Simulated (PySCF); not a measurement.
# CCSDT/STO-6G run of BH3Cl− (SMILES [BH3-]Cl)

What is the energy change on altering one bond length of BH3Cl− at CCSDT/STO-6G? The job is set up through a Python script.

Program for the calculation: PySCF 2.14.0.

9 further runs of the same task are left out: 1 that didn't finish, 8 set aside as unsound or not needed.

### 1 The structure to begin with

BH3Cl− has 5 atoms, charge -1, and is taken as a singlet. SMILES: `[BH3-]Cl`. Geometry: relaxed at GFN2-xTB.

Bond lengths: B1–Cl2 1.873 Å, B1–H3 1.208 Å, B1–H4 1.208 Å, B1–H5 1.208 Å. Angles: Cl2–B1–H3 106.7°, Cl2–B1–H4 106.7°, Cl2–B1–H5 106.7°, H3–B1–H4 112.0°, H3–B1–H5 112.2°, H4–B1–H5 112.1°.

### 2 The energy at CCSDT/STO-6G

File calc.py:

```python
from pyscf import gto, scf, cc

mol = gto.Mole()
mol.atom = [
    ('B', (0.082390, -0.047870, 0.135930)),
    ('Cl', (-0.845860, 0.496450, -1.396970)),
    ('H', (1.223080, -0.254620, -0.203070)),
    ('H', (-0.460100, -1.051350, 0.532730)),
    ('H', (0.000500, 0.857390, 0.931390)),
]
mol.verbose = 4
mol.basis = 'sto-6g'
mol.max_memory = 1860
mol.spin = 0
mol.charge = -1
mol.build()

hf = scf.RHF(mol)
hf.conv_tol = 1e-10
hf.kernel()
if not hf.converged:
    hf = hf.newton().run(hf.mo_coeff, hf.mo_occ)

mycc = cc.CCSDT(hf, frozen=6)
mycc.kernel()
etot = mycc.e_tot
print('Final energy', etot)
```

Launch:

```bash
$ OMP_NUM_THREADS=1 python calc.py
```

Output:

```text
PySCF version 2.14.0

[INPUT] num. atoms = 5
[INPUT] num. electrons = 26
[INPUT] charge = -1
[INPUT] spin (= nelec alpha-beta = 2S) = 0
[INPUT] symmetry False subgroup None
[INPUT] Mole.unit = angstrom
[INPUT] Symbol           X                Y                Z      unit          X                Y                Z       unit  Magmom
[INPUT]  1 B      0.082390000000  -0.047870000000   0.135930000000 AA    0.155694535403  -0.090461189583   0.256870472112 Bohr   0.0
[INPUT]  2 Cl    -0.845860000000   0.496450000000  -1.396970000000 AA   -1.598443739725   0.938154534540  -2.639890704234 Bohr   0.0
[INPUT]  3 H      1.223080000000  -0.254620000000  -0.203070000000 AA    2.311286228433  -0.481162065837  -0.383746684115 Bohr   0.0
[INPUT]  4 H     -0.460100000000  -1.051350000000   0.532730000000 AA   -0.869462989912  -1.986763561061   1.006713798340 Bohr   0.0
[INPUT]  5 H      0.000500000000   0.857390000000   0.931390000000 AA    0.000944863062   1.620232281941   1.760072015159 Bohr   0.0

nuclear repulsion = 42.1597479533802
number of shells = 11
number of NR pGTOs = 102
number of NR cGTOs = 17
basis = sto-6g
ecp = {}

******** <class 'pyscf.scf.hf.RHF'> ********
method = RHF
initial guess = minao
damping factor = 0
level_shift factor = 0
DIIS = <class 'pyscf.scf.diis.CDIIS'>
diis_start_cycle = 1
diis_space = 8
diis_damp = 0
SCF conv_tol = 1e-10
SCF conv_tol_grad = None
SCF max_cycles = 50
direct_scf = True
direct_scf_tol = 1e-13
Set gradient conv threshold to 1e-05
Initial guess from minao.
init E= -483.940407562736
  HOMO = -0.313857747827429  LUMO = 0.329241309616763  gap/eV = 17.49962
cycle= 1 E= -484.307282403193  delta_E= -0.367  |g|= 0.176  |ddm|= 2.17
  HOMO = -0.0629269836683101  LUMO = 0.767469094814079  gap/eV = 22.59623
cycle= 2 E= -484.323128292245  delta_E= -0.0158  |g|= 0.0441  |ddm|= 0.329
  HOMO = -0.0800320204525357  LUMO = 0.770036134452006  gap/eV = 23.13153
cycle= 3 E= -484.324192748296  delta_E= -0.00106  |g|= 0.0024  |ddm|= 0.103
  HOMO = -0.0801800244120159  LUMO = 0.767837560913563  gap/eV = 23.07573
cycle= 4 E= -484.32419622232  delta_E= -3.47e-06  |g|= 0.000369  |ddm|= 0.00577
  HOMO = -0.0801474817599344  LUMO = 0.768110407385396  gap/eV = 23.08227
cycle= 5 E= -484.32419629683  delta_E= -7.45e-08  |g|= 3.51e-05  |ddm|= 0.000895
  HOMO = -0.0801561064806197  LUMO = 0.768092655765208  gap/eV = 23.08202
cycle= 6 E= -484.32419629744  delta_E= -6.1e-10  |g|= 4.22e-06  |ddm|= 7.79e-05
  HOMO = -0.0801577331741165  LUMO = 0.768091429689389  gap/eV = 23.08204
cycle= 7 E= -484.324196297451  delta_E= -1.07e-11  |g|= 3.25e-07  |ddm|= 9.99e-06
  HOMO = -0.0801578735555309  LUMO = 0.768091416625534  gap/eV = 23.08204
Extra cycle  E= -484.32419629745  delta_E= 2.27e-13  |g|= 8.28e-08  |ddm|= 5.76e-07
converged SCF energy = -484.32419629745

******** <class 'pyscf.cc.rccsdt.RCCSDT'> ********
RCCSDT nocc = 7, nmo = 11
Allocating only the i<=j<=k part of the T3 amplitude in memory
frozen orbitals 6
max_cycle = 50
conv_tol = 1e-07
conv_tol_normt = 1e-06
diis with the T3 amplitude
diis_space = 6
diis_start_cycle = 0
diis_start_energy_diff = 1e+09
einsum_backend: numpy
_make_eris_incore_RCCSDT
blksize  7    blksize_oovv  4    blksize_oooo  4    blksize_vvvv  1

WARN: A large `blksize` is being used, which may cause large memory consumption
      for storing contraction intermediates. If memory is sufficient, consider using
      `pyscf.cc.rccsdt_highm.RCCSDT` instead.

Approximate memory usage estimate
    T3 memory                42.0 KB
    R3 memory                42.0 KB
    Symmetrized T3 memory    28.0 KB
    ERIs memory               114 KB
    T1-ERIs memory            114 KB
    Intermediates memory      114 KB
    Block workspace          88.0 KB
    T3 einsum buffer         88.0 KB
Total estimated memory        631 KB
Init t2, MP2 energy = -484.369360265428  E_corr(MP2) -0.045163967978
Init E_corr(RCCSDT) = -0.0451639679775899
cycle =  1  E_corr(RCCSDT) = -0.057043376117  dE = -1.187940813948e-02  norm(d tamps) = 4.18898615e-02
cycle =  2  E_corr(RCCSDT) = -0.061326928016  dE = -4.283551899152e-03  norm(d tamps) = 1.54513248e-02
cycle =  3  E_corr(RCCSDT) = -0.063732935922  dE = -2.406007905862e-03  norm(d tamps) = 6.03663475e-03
cycle =  4  E_corr(RCCSDT) = -0.063829101642  dE = -9.616571984045e-05  norm(d tamps) = 7.65054862e-04
cycle =  5  E_corr(RCCSDT) = -0.063824722686  dE =  4.378955783813e-06  norm(d tamps) = 3.03362044e-04
cycle =  6  E_corr(RCCSDT) = -0.063823740406  dE =  9.822803934967e-07  norm(d tamps) = 4.66126934e-05
cycle =  7  E_corr(RCCSDT) = -0.063823618453  dE =  1.219531350766e-07  norm(d tamps) = 1.30030466e-05
cycle =  8  E_corr(RCCSDT) = -0.063823654325  dE = -3.587243234404e-08  norm(d tamps) = 2.79495174e-06
cycle =  9  E_corr(RCCSDT) = -0.063823661489  dE = -7.164003071325e-09  norm(d tamps) = 9.16883026e-07
RCCSDT converged
E(RCCSDT) = -484.3880199589395   E_corr = -0.06382366148904801
E_corr(same-spin) = -0.00174237606280158
E_corr(oppo-spin) = -0.0620812854262464
Final energy -484.3880199589395
```

Wall time 1.1 s (1 thread of Arm Neoverse V1, shared host); peak memory 0.1 GiB.

### 3 The distorted shape

File run.py:

```python
from pyscf import gto, cc

mol = gto.M(
    atom=[
    ('B', (0.147904, -0.772099, -0.500456)),
    ('Cl', (-0.780346, -0.227779, -2.033356)),
    ('H', (1.288594, -0.978849, -0.839456)),
    ('H', (-0.394586, -1.775579, -0.103656)),
    ('H', (0.000500, 0.857390, 0.931390)),
],
    verbose=3,
    basis='sto-6g',
    max_memory=1860,
    charge=-1,
)

calc0 = mol.RHF()
calc0.conv_tol = 1e-10
calc0.kernel()
if not calc0.converged:
    calc0 = calc0.newton().run(calc0.mo_coeff, calc0.mo_occ)

mycc = cc.CCSDT(calc0, frozen=6)
mycc.kernel()
etot = mycc.e_tot
print('E(%s) = %.9f' % ('CCSDT', etot))
```

Launch:

```bash
$ OMP_NUM_THREADS=1 python run.py
```

Output:

```text
converged SCF energy = -484.132450459369
_make_eris_incore_RCCSDT

WARN: A large `blksize` is being used, which may cause large memory consumption
      for storing contraction intermediates. If memory is sufficient, consider using
      `pyscf.cc.rccsdt_highm.RCCSDT` instead.

RCCSDT converged
E(RCCSDT) = -484.243936773832   E_corr = -0.1114863144627503
E_corr(same-spin) = -0.00286440939988556
E_corr(oppo-spin) = -0.108621905062865
E(CCSDT) = -484.243936774
```

Wall time 1.2 s (1 thread of Arm Neoverse V1, shared host); peak memory 0.12 GiB.

### 4 Summary of results

At CCSDT/STO-6G, 6 core orbitals frozen:

```
                                                              quantity          value
                                             first shape: total energy  -484.38802 Eh
                      first shape: HOMO energy (Hartree–Fock orbitals)       -2.18 eV
                      first shape: LUMO energy (Hartree–Fock orbitals)       20.90 eV
    first shape: HOMO–LUMO gap (to an unbound level, set by the basis)       23.08 eV
              first shape: correlation energy (6 core orbitals frozen)      -63.8 mEh
                                            first shape: T1 diagnostic          0.005
                                         distorted shape: total energy  -484.24394 Eh
                  distorted shape: HOMO energy (Hartree–Fock orbitals)        0.53 eV
                  distorted shape: LUMO energy (Hartree–Fock orbitals)       14.07 eV
distorted shape: HOMO–LUMO gap (to an unbound level, set by the basis)       13.53 eV
          distorted shape: correlation energy (6 core orbitals frozen)     -111.5 mEh
                                        distorted shape: T1 diagnostic          0.028
     energy change with the B1–H5 bond stretched from 1.208 to 2.174 Å       3.921 eV
```

With the B1–H5 bond stretched from 1.208 to 2.174 Å the energy rises by 3.92 eV (90 kcal/mol). The first shape isn't relaxed at this level, so the change isn't measured from a minimum. The minimal basis adds a large error of its own. Mulliken charges (first shape) of the mean-field density run from -0.52 on Cl2 to +0.06 on B1; they depend strongly on the basis. The T1 diagnostic (distorted shape) of 0.028 is above the customary mark for such species, so a single reference may not serve. The HOMO (distorted shape) lies at positive energy, 0.53 eV: the electron is unbound at this level or held by a compact basis; values depend on the basis.
